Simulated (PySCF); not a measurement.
# C2H3NO: NMR shifts, electronic excitations and K edges in gas and solvents, part 2 of 2

PySCF 2.14.0. Atoms count from 0.

## (6) Ultraviolet spectrum: PBE0/def2-SVPD in acetone

What the job is given:

```
{"job": {"kind": "uv", "xc": "PBE0", "basis": "def2-SVPD", "solvent": "acetone", "nstates": 6, "ntriplets": 0}, "charge": 0, "multiplicity": 1}
C      1.137187     0.182969     0.310687
N      0.188857    -0.650237     0.306102
C     -1.124036    -0.289680     0.027637
O     -1.797703     0.433394     0.709879
H      2.146709    -0.145880     0.596347
H      1.008722     1.246285     0.038107
H     -1.517456    -0.817672    -0.874022
```

With the program's defaults for keys left out, this is: TDDFT PBE0/def2-SVPD, vertical, IEF-PCM acetone (non-equilibrium linear response), core orbitals frozen in the response.

What it wrote:

```text
coarse grid: 6184 points
cycle   1  E = -207.4546816854  dE =  5.579e-01  |g| = 7.026e-01  |ddm| = 3.478e+00
cycle   2  E = -207.1602457152  dE =  2.944e-01  |g| = 1.408e+00  |ddm| = 2.076e+00
cycle   3  E = -207.5522453743  dE = -3.920e-01  |g| = 9.909e-02  |ddm| = 1.399e+00
cycle   4  E = -207.5531045622  dE = -8.592e-04  |g| = 8.003e-02  |ddm| = 2.474e-01
cycle   5  E = -207.5544463200  dE = -1.342e-03  |g| = 1.019e-02  |ddm| = 1.069e-01
cycle   6  E = -207.5544689523  dE = -2.263e-05  |g| = 3.298e-03  |ddm| = 1.354e-02
cycle   7  E = -207.5544715265  dE = -2.574e-06  |g| = 7.347e-04  |ddm| = 4.128e-03
final grid: 60736 points
cycle   8  E = -207.5866971633  dE =  1.042e-06  |g| = 1.029e-02  |ddm| = 3.282e-02
cycle   9  E = -207.5866411886  dE =  5.597e-05  |g| = 1.991e-02  |ddm| = 2.524e-02
cycle  10  E = -207.5867180143  dE = -7.683e-05  |g| = 1.146e-03  |ddm| = 1.656e-02
cycle  11  E = -207.5867183221  dE = -3.078e-07  |g| = 2.683e-04  |ddm| = 1.255e-03
cycle  12  E = -207.5867183370  dE = -1.489e-08  |g| = 6.915e-05  |ddm| = 4.384e-04
cycle  13  E = -207.5867183380  dE = -1.032e-09  |g| = 2.444e-05  |ddm| = 1.508e-04
cycle  14  E = -207.5867183381  dE = -1.298e-10  |g| = 4.461e-06  |ddm| = 3.141e-05
converged SCF energy = -207.5867183381

Static polarisability (au): isotropic 46.031, principal 33.315 44.112 60.668

Singlet excitations
state   eV       nm        f      main configurations
  1   4.4657    277.6   0.00791   H->L 0.96
  2   5.3131    233.4   0.00155   H->L+1 0.52, H-1->L 0.44
  3   6.1358    202.1   0.03714   H-1->L 0.54, H->L+1 0.41
  4   7.0233    176.5   0.02938   H-1->L+1 0.81
  5   7.4619    166.2   0.20403   H-2->L 0.66, H-2->L+1 0.20, H-1->L+1 0.08
  6   7.8594    157.8   0.00987   H->L+2 0.94
```

It took 4.3 s on 1 thread of Intel Xeon Platinum 8488C, shared host; peak memory 0.48 GiB.

This run: HOMO -7.86 eV, LUMO -1.49 eV; lowest singlet 4.47 eV.

## (7) Excited states and response: PBE0/def2-SVPD in acetonitrile

Same as in step 6 but for these lines:

```diff
@@ -1,2 +1,2 @@
-{"job": {"kind": "uv", "xc": "PBE0", "basis": "def2-SVPD", "solvent": "acetone", "nstates": 6, "ntriplets": 0}, "charge": 0, "multiplicity": 1}
+{"job": {"kind": "uv", "xc": "PBE0", "basis": "def2-SVPD", "solvent": "acetonitrile", "nstates": 6, "ntriplets": 0}, "charge": 0, "multiplicity": 1}
 C      1.137187     0.182969     0.310687
```

Method: TDDFT PBE0/def2-SVPD, vertical, IEF-PCM acetonitrile (non-equilibrium linear response), core orbitals frozen in the response.

What it wrote:

```text
coarse grid: 6184 points
cycle   1  E = -207.4553780988  dE =  5.572e-01  |g| = 7.018e-01  |ddm| = 3.478e+00
cycle   2  E = -207.1640709077  dE =  2.913e-01  |g| = 1.402e+00  |ddm| = 2.069e+00
cycle   3  E = -207.5526357781  dE = -3.886e-01  |g| = 9.831e-02  |ddm| = 1.391e+00
cycle   4  E = -207.5534837563  dE = -8.480e-04  |g| = 7.930e-02  |ddm| = 2.456e-01
cycle   5  E = -207.5548010627  dE = -1.317e-03  |g| = 1.004e-02  |ddm| = 1.064e-01
cycle   6  E = -207.5548229994  dE = -2.194e-05  |g| = 3.260e-03  |ddm| = 1.340e-02
cycle   7  E = -207.5548255172  dE = -2.518e-06  |g| = 7.240e-04  |ddm| = 4.098e-03
final grid: 60736 points
cycle   8  E = -207.5870497719  dE =  9.443e-07  |g| = 1.026e-02  |ddm| = 3.280e-02
cycle   9  E = -207.5869944674  dE =  5.530e-05  |g| = 1.981e-02  |ddm| = 2.517e-02
cycle  10  E = -207.5870705153  dE = -7.605e-05  |g| = 1.138e-03  |ddm| = 1.649e-02
cycle  11  E = -207.5870708188  dE = -3.035e-07  |g| = 2.658e-04  |ddm| = 1.247e-03
cycle  12  E = -207.5870708334  dE = -1.460e-08  |g| = 6.923e-05  |ddm| = 4.359e-04
cycle  13  E = -207.5870708344  dE = -1.034e-09  |g| = 2.427e-05  |ddm| = 1.512e-04
cycle  14  E = -207.5870708346  dE = -1.297e-10  |g| = 4.408e-06  |ddm| = 3.123e-05
converged SCF energy = -207.5870708346

Static polarisability (au): isotropic 46.429, principal 33.626 44.557 61.104

Singlet excitations
state   eV       nm        f      main configurations
  1   4.4731    277.2   0.00797   H->L 0.96
  2   5.3198    233.1   0.00154   H->L+1 0.52, H-1->L 0.44
  3   6.1447    201.8   0.03720   H-1->L 0.54, H->L+1 0.41
  4   7.0264    176.5   0.02822   H-1->L+1 0.81
  5   7.4614    166.2   0.20187   H-2->L 0.66, H-2->L+1 0.20, H-1->L+1 0.08
  6   7.8648    157.6   0.00938   H->L+2 0.94
```

It took 4.3 s on 1 thread of Intel Xeon Platinum 8488C, shared host; peak memory 0.48 GiB.

In short: HOMO -7.87 eV, LUMO -1.48 eV; lowest singlet 4.47 eV.

## (8) Core excitations: BHandHLYP/aug-pcX-1+pcseg-1

What the job is given:

```
{"job": {"kind": "xas", "xc": "BHandHLYP", "basis": {"default": "aug-pcX-1", "H": "pcseg-1"}}, "charge": 0, "multiplicity": 1}
C      1.137187     0.182969     0.310687
N      0.188857    -0.650237     0.306102
C     -1.124036    -0.289680     0.027637
O     -1.797703     0.433394     0.709879
H      2.146709    -0.145880     0.596347
H      1.008722     1.246285     0.038107
H     -1.517456    -0.817672    -0.874022
```

Method: core-valence-separated TDA BHandHLYP/aug-pcX-1 H:pcseg-1, K edges, non-relativistic, gas phase.

What it wrote:

```text
coarse grid: 6184 points
cycle   1  E = -207.6600499996  dE =  6.426e-01  |g| = 7.652e-01  |ddm| = 2.700e+00
cycle   2  E = -207.5044905976  dE =  1.556e-01  |g| = 1.232e+00  |ddm| = 1.241e+00
cycle   3  E = -207.7800337451  dE = -2.755e-01  |g| = 8.732e-02  |ddm| = 7.927e-01
cycle   4  E = -207.7807050594  dE = -6.713e-04  |g| = 7.422e-02  |ddm| = 1.076e-01
cycle   5  E = -207.7818217053  dE = -1.117e-03  |g| = 9.256e-03  |ddm| = 4.863e-02
cycle   6  E = -207.7818449320  dE = -2.323e-05  |g| = 3.303e-03  |ddm| = 1.157e-02
cycle   7  E = -207.7818489397  dE = -4.008e-06  |g| = 1.246e-03  |ddm| = 5.042e-03
final grid: 60736 points
cycle   8  E = -207.8125588052  dE = -4.586e-05  |g| = 2.766e-03  |ddm| = 1.597e-02
cycle   9  E = -207.8125582147  dE =  5.905e-07  |g| = 3.217e-03  |ddm| = 3.653e-03
cycle  10  E = -207.8125600615  dE = -1.847e-06  |g| = 5.666e-04  |ddm| = 2.149e-03
cycle  11  E = -207.8125601128  dE = -5.133e-08  |g| = 2.408e-04  |ddm| = 4.653e-04
cycle  12  E = -207.8125601254  dE = -1.261e-08  |g| = 5.264e-05  |ddm| = 1.798e-04
cycle  13  E = -207.8125601262  dE = -7.076e-10  |g| = 2.493e-05  |ddm| = 5.478e-05
converged SCF energy = -207.8125601262

C K edge
   eV          f      from atoms
  282.634   0.07044   C0
  284.028   0.07999   C2
  287.447   0.00425   C0
  287.605   0.00334   C2
  287.995   0.02382   C0
  288.379   0.02570   C0
  289.089   0.02233   C2
  289.245   0.00892   C0
  289.479   0.00365   C0
  289.985   0.00469   C0
  290.170   0.00318   C2
  290.427   0.00245   C0

N K edge
   eV          f      from atoms
  396.111   0.05653   N1
  399.660   0.01189   N1
  401.842   0.00461   N1
  402.309   0.00335   N1
  402.706   0.00017   N1
  402.915   0.00104   N1
  403.269   0.00060   N1
  403.812   0.00293   N1

O K edge
   eV          f      from atoms
  528.688   0.04892   O3
  532.693   0.00392   O3
  534.152   0.00200   O3
  534.547   0.00081   O3
  534.831   0.00124   O3
  535.032   0.00164   O3
  535.590   0.00469   O3
  535.896   0.00066   O3
```

Wall time 4.8 s (1 thread of Intel Xeon Platinum 8488C, shared host); peak memory 0.53 GiB.

## (9) Comparing the runs: NMR shifts

Shifts (ppm), with basis size and wall time:

```tsv
run	C2	C0	H6	H5	H4	N1	O3	functions	time
PBE0/pcSseg-1 in acetone	184.5	166.9	9.21	7.86	7.55	416.5	522.9	83	4.1 s
PBE0/pcSseg-1 in acetonitrile	184.7	167.2	9.21	7.87	7.56	416.0	521.7	83	3.2 s
```

The continuum's effect on the ground state:

```tsv
solvent	ε	polarisation energy (Eh)	μ (D)
acetone	20.49	-0.0117	3.75
acetonitrile	35.69	-0.0122	3.78
```

## (10) Comparing the runs: electronic excitations

Excitations and ground-state properties, with basis size and wall time:

```tsv
run	lowest singlet (eV)	brightest (eV)	f	gap (eV)	α (Å³)	μ (D)	functions	time
PBE0/def2-SVPD	4.26	7.61	0.158	6.13	5.38	3.04	107	5.2 s
PBE0/def2-SVPD in acetone	4.47	7.46	0.204	6.38	6.82	3.89	107	4.3 s
PBE0/def2-SVPD in acetonitrile	4.47	7.46	0.202	6.38	6.88	3.92	107	4.3 s
```

The continuum's effect on the ground state:

```tsv
solvent	ε	polarisation energy (Eh)	μ (D)
acetone	20.49	-0.0119	3.89
acetonitrile	35.69	-0.0124	3.92
```

## (11) What came out

What follows sums up all 2 parts.

```
                                       quantity                                                  value
                                    point group                                                     C1
           rotational constants (main isotopes)                                  30.83, 5.98, 5.32 GHz
13C shifts against TMS (PBE0/pcSseg-1, acetone)                                       184.5, 166.9 ppm
 1H shifts against TMS (PBE0/pcSseg-1, acetone)                                   9.21, 7.86, 7.55 ppm
15N shifts against NH3 (PBE0/pcSseg-1, acetone)                                              416.5 ppm
17O shifts against H2O (PBE0/pcSseg-1, acetone)                                              522.9 ppm
                lowest singlet (PBE0/def2-SVPD)                            4.26 eV (291 nm), f = 0.004
       brightest single state of those computed                            state 5, 7.61 eV, f = 0.158
                                       C K edge  first line 282.63 eV, strongest 284.03 eV (f = 0.080)
                                       N K edge  first line 396.11 eV, strongest 396.11 eV (f = 0.057)
                                       O K edge  first line 528.69 eV, strongest 528.69 eV (f = 0.049)
                       range of the shift of O3                                     521.7 to 522.9 ppm
                    range of the lowest singlet                                        4.26 to 4.47 eV
```

What this shows: The optimisation took 11 steps and gained 0.205 eV; among the close pairs (by a distance rule), C0–H4 changed most, from 1.051 to 1.099 Å. At PBE0/pcSseg-1: The largest span, 899 ppm, is at O3, where the paramagnetic term is -580 ppm. The first singlet state (HOMO→LUMO 0.95) lies at 4.26 eV and is weak; of the 6 states computed, the strongest absorption comes from state 5 at 7.61 eV. At the C edge the strongest single line lifts a 1s electron of C2 into several orbitals, led by LUMO+1 (weight 0.28), 1.4 eV above the first line. At the N edge the strongest single line lifts a 1s electron of N1 into LUMO (weight 0.80), and it is the first line. At the O edge the strongest single line lifts a 1s electron of O3 into several orbitals, led by LUMO (weight 0.33), and it is the first line. Absolute edge energies from this method are off by several eV; spacings are better. Across the 2 runs the shift of O3 moves most, between 521.7 (PBE0/pcSseg-1 in acetonitrile) and 522.9 ppm (PBE0/pcSseg-1 in acetone). The continuum holds electrostatics alone: no hydrogen bonds to the solvent, and the gas-phase geometry is kept. The lowest singlet runs from 4.26 eV (PBE0/def2-SVPD) to 4.47 eV (PBE0/def2-SVPD in acetonitrile), while the orbital gap spans 6.13 to 6.38 eV. The lowest state need not be the same one in every run.
